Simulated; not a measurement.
The H1–H2 bond of H2 is stretched (multiplicity 1).


The values were computed with an electronic-structure code (Gaussian orbitals).

FIC-MRCISD+Q on CASSCF(2,2)/cc-pVTZ, total energies (hartree):

```
R (Å)     CASSCF     MRCISD  weight c² of the reference
-----  ---------  ---------  --------------------------
0.744  -1.151470  -1.172217                     0.99226
1.302  -1.083507  -1.094996                     0.99439
2.976  -1.000655  -1.000808                     0.99992
```

Problem. Add the Davidson correction (E_MRCISD − E_CASSCF)(1 − c²)/c² and give the energies above the first point at the three levels.

Solution. 
Corrections (hartree): -0.000162, -0.000065, 0.000000. Above the first point (kcal/mol):
- R = 1.302 Å: CASSCF 42.6, MRCISD 48.5, with the correction 48.5
- R = 2.976 Å: CASSCF 94.6, MRCISD 107.6, with the correction 107.7

H2 has only two electrons, so there are no triple or quadruple excitations for the Davidson correction to estimate. Here it only shows the arithmetic and doesn't make the energies more reliable.

The program is a quantum-chemistry and plane-wave code.
